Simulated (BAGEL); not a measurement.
**Al2H6 ((H2Al-mu-H)2): B3LYP/aug-cc-pVDZ (density fitting with qzvpp-jkfit)**

Aim: the energy change on altering one bond length of Al2H6 ((H2Al-mu-H)2) at B3LYP/aug-cc-pVDZ (density fitting with qzvpp-jkfit), from 2 runs. 

Program for the calculation: BAGEL 1.2.2.

**1. The system as given**

Al2H6 has 8 atoms, charge 0, and is taken as a singlet. Geometry: a GFN2-xTB relaxation, a rough one for these elements and not checked as a minimum.

Some angles: Al1–Al5–H4 45.3°, Al1–Al5–H6 149.7°, Al1–Al5–H7 87.6°, Al5–Al1–H8 45.3°, H2–Al1–Al5 150.1°, H3–Al1–Al5 87.5°, H4–Al5–H6 117.4°, H4–Al5–H7 106.0°, H6–Al5–H7 122.7°, H2–Al1–H3 122.4°.

**2. A single-point energy at B3LYP/aug-cc-pVDZ (density fitting with qzvpp-jkfit)**

input.json reads:

```json
{ "bagel": [

{
  "title": "molecule",
  "basis": "aug-cc-pvdz.json",
  "df_basis": "qzvpp-jkfit",
  "angstrom": "true",
  "geometry": [
    { "atom": "Al", "xyz": [      -0.352220,       0.504670,      -1.140050 ] },
    { "atom": "H", "xyz": [      -0.405500,       1.657990,      -2.182450 ] },
    { "atom": "H", "xyz": [      -1.047740,      -0.865200,      -1.376770 ] },
    { "atom": "H", "xyz": [      -0.714070,       0.919060,       0.615110 ] },
    { "atom": "Al", "xyz": [       0.405410,      -0.405650,       1.163050 ] },
    { "atom": "H", "xyz": [       1.156470,      -0.196140,       2.508820 ] },
    { "atom": "H", "xyz": [      -0.298360,      -1.740920,       0.792220 ] },
    { "atom": "H", "xyz": [       1.256010,       0.126190,      -0.379940 ] }
  ]
},

{ "title": "ks", "xc_func": "b3lyp" },

{ "title": "print", "file": "orbitals.molden", "orbitals": "true" }

]}
```

The basis set aug-cc-pVDZ is read from a file made from the Basis Set Exchange's data (not shown).

Run with:

```console
$ BAGEL_NUM_THREADS=1 BAGEL input.json > input.out
```

Standard output:

```text
* using 1 threads per process

  ===============================================================
  ===============================================================

  *** Geometry ***

  { "atom" : "Al", "xyz" : [     -0.665599,      0.953688,     -2.154382 ] },
  { "atom" : "H", "xyz" : [     -0.766284,      3.133147,     -4.124233 ] },
  { "atom" : "H", "xyz" : [     -1.979942,     -1.634991,     -2.601718 ] },
  { "atom" : "H", "xyz" : [     -1.349397,      1.736772,      1.162389 ] },
  { "atom" : "Al", "xyz" : [      0.766114,     -0.766567,      2.197846 ] },
  { "atom" : "H", "xyz" : [      2.185412,     -0.370651,      4.740983 ] },
  { "atom" : "H", "xyz" : [     -0.563819,     -3.289862,      1.497079 ] },
  { "atom" : "H", "xyz" : [      2.373515,      0.238465,     -0.717983 ] },

  Number of auxiliary basis functions:      364

  Since a DF basis is specified, we compute 2- and 3-index integrals:
    o Being stored without compression. Storage requirement is 0.034 GB

  Number of basis functions:      108
  Number of electrons      :       32

    * METHOD: MOLECULE                             0.21

  *** Kohn-Sham DFT ***

    * Removing 12130 points whose weight is below 1.00e-10
    * Grid points: 107118

  === Nuclear Repulsion ===
    78.0245750757

       - DIIS with orbital gradients will be used.

  === KS iteration (b3lyp / aug-cc-pvdz.json) ===
      0       -477.80793657          0.04894052           0.46
      1       -482.28739576          0.06739641           0.55
      2       -483.33814324          0.06154794           0.43
      3       -488.34660054          0.01364424           0.41
      4       -488.46769678          0.00234538           0.41
      5       -488.46991318          0.00092148           0.40
      6       -488.47036130          0.00020242           0.44
      7       -488.47037802          0.00005492           0.42
      8       -488.47037967          0.00001001           0.43
      9       -488.47037974          0.00000080           0.40
     10       -488.47037974          0.00000008           0.52
     11       -488.47037974          0.00000002           0.40
     12       -488.47037974          0.00000000           0.40
    * SCF iteration converged.

    * Permanent dipole moment:
           (   -0.172704,    -0.325171,    -0.076021) a.u.

    * METHOD: KS                                   6.53

    * METHOD: PRINT                                0.02

  ===============================================================
```

It took 6.9 s on 1 thread of Intel Xeon Platinum 8375C at 2.90GHz (Ice Lake), shared host; peak memory 0.52 GiB.

**3. The distorted shape at the same level**

job.json reads:

```json
{ "bagel" : [

{
  "title" : "molecule",
  "basis" : "aug-cc-pvdz.json",
  "df_basis" : "qzvpp-jkfit",
  "angstrom" : true,
  "geometry" : [
    { "atom" : "Al", "xyz" : [    0.482404,    2.148514,   -0.855986 ] },
    { "atom" : "H", "xyz" : [    0.429124,    3.301834,   -1.898386 ] },
    { "atom" : "H", "xyz" : [   -1.047740,   -0.865200,   -1.376770 ] },
    { "atom" : "H", "xyz" : [    0.120554,    2.562904,    0.899174 ] },
    { "atom" : "Al", "xyz" : [    1.240034,    1.238194,    1.447114 ] },
    { "atom" : "H", "xyz" : [    1.991094,    1.447704,    2.792884 ] },
    { "atom" : "H", "xyz" : [    0.536264,   -0.097076,    1.076284 ] },
    { "atom" : "H", "xyz" : [    2.090634,    1.770034,   -0.095876 ] }
  ]
},
{
  "title" : "ks",
  "xc_func" : "b3lyp"
},
{
  "title" : "print",
  "file" : "orbitals.molden",
  "orbitals" : true
}

]}
```

The basis set aug-cc-pVDZ is read from a file made from the Basis Set Exchange's data (not shown).

Run with:

```console
$ BAGEL_NUM_THREADS=1 BAGEL job.json > job.out
```

Standard output:

```text
* using 1 threads per process

  ===============================================================
  ===============================================================

  *** Geometry ***

  { "atom" : "Al", "xyz" : [      0.911611,      4.060103,     -1.617579 ] },
  { "atom" : "H", "xyz" : [      0.810927,      6.239562,     -3.587430 ] },
  { "atom" : "H", "xyz" : [     -1.979942,     -1.634991,     -2.601718 ] },
  { "atom" : "H", "xyz" : [      0.227814,      4.843187,      1.699193 ] },
  { "atom" : "Al", "xyz" : [      2.343325,      2.339848,      2.734649 ] },
  { "atom" : "H", "xyz" : [      3.762622,      2.735764,      5.277786 ] },
  { "atom" : "H", "xyz" : [      1.013392,     -0.183447,      2.033882 ] },
  { "atom" : "H", "xyz" : [      3.950726,      3.344879,     -0.181179 ] },

  Number of auxiliary basis functions:      364

  Since a DF basis is specified, we compute 2- and 3-index integrals:
    o Being stored without compression. Storage requirement is 0.034 GB

  Number of basis functions:      108
  Number of electrons      :       32

    * METHOD: MOLECULE                             0.17

  *** Kohn-Sham DFT ***

    * Removing 11186 points whose weight is below 1.00e-10
    * Grid points: 108062

  === Nuclear Repulsion ===
    74.6419018729

       - DIIS with orbital gradients will be used.

  === KS iteration (b3lyp / aug-cc-pvdz.json) ===
      0       -478.10554723          0.04016743           0.49
      1       -477.30061204          0.05846994           0.40
      2       -481.99657182          0.05837873           0.39
      3       -487.33379190          0.02968643           0.39
      4       -487.99329162          0.02177399           0.41
      5       -488.08822448          0.01552170           0.42
      6       -488.23673731          0.01003191           0.39
      7       -488.28576239          0.00698054           0.40
      8       -488.32342793          0.00273741           0.39
      9       -488.32796513          0.00148322           0.40
     10       -488.32976395          0.00033179           0.40
     11       -488.32987138          0.00003585           0.50
     12       -488.32987244          0.00001024           0.42
     13       -488.32987252          0.00000158           0.40
     14       -488.32987252          0.00000051           0.46
     15       -488.32987253          0.00000008           0.38
     16       -488.32987253          0.00000003           0.38
     17       -488.32987253          0.00000001           0.41
     18       -488.32987253          0.00000000           0.42
    * SCF iteration converged.

    * Permanent dipole moment:
           (   -0.842735,    -1.391743,    -0.523935) a.u.

    * METHOD: KS                                   8.60

    * METHOD: PRINT                                0.02

  ===============================================================
```

Wall time 9 s (1 thread of Intel Xeon Platinum 8375C at 2.90GHz (Ice Lake), shared host); peak memory 0.52 GiB.

**4. Outcome**

Level: B3LYP/aug-cc-pVDZ (density fitting with qzvpp-jkfit).

```
                                                          quantity          value
                                         first shape: total energy  -488.47038 Eh
                                        first shape: dipole moment         0.96 D
                                          first shape: HOMO energy       -7.89 eV
                                          first shape: LUMO energy       -1.28 eV
                                        first shape: HOMO–LUMO gap        6.61 eV
                                     distorted shape: total energy  -488.32987 Eh
                                    distorted shape: dipole moment         4.34 D
                                      distorted shape: HOMO energy       -5.66 eV
                                      distorted shape: LUMO energy       -3.49 eV
                                    distorted shape: HOMO–LUMO gap        2.17 eV
energy change with the Al1–H3 bond stretched from 1.554 to 3.420 Å       3.823 eV
```

One bond (distorted shape) is far stretched, which a spin-restricted single reference describes badly; a broken-symmetry solution may lie lower. With the Al1–H3 bond stretched from 1.554 to 3.420 Å the energy rises by 3.82 eV (369 kJ/mol). The first shape isn't relaxed at this level, so the change isn't measured from a minimum. A restricted reference can't describe the breaking bond well at this length.
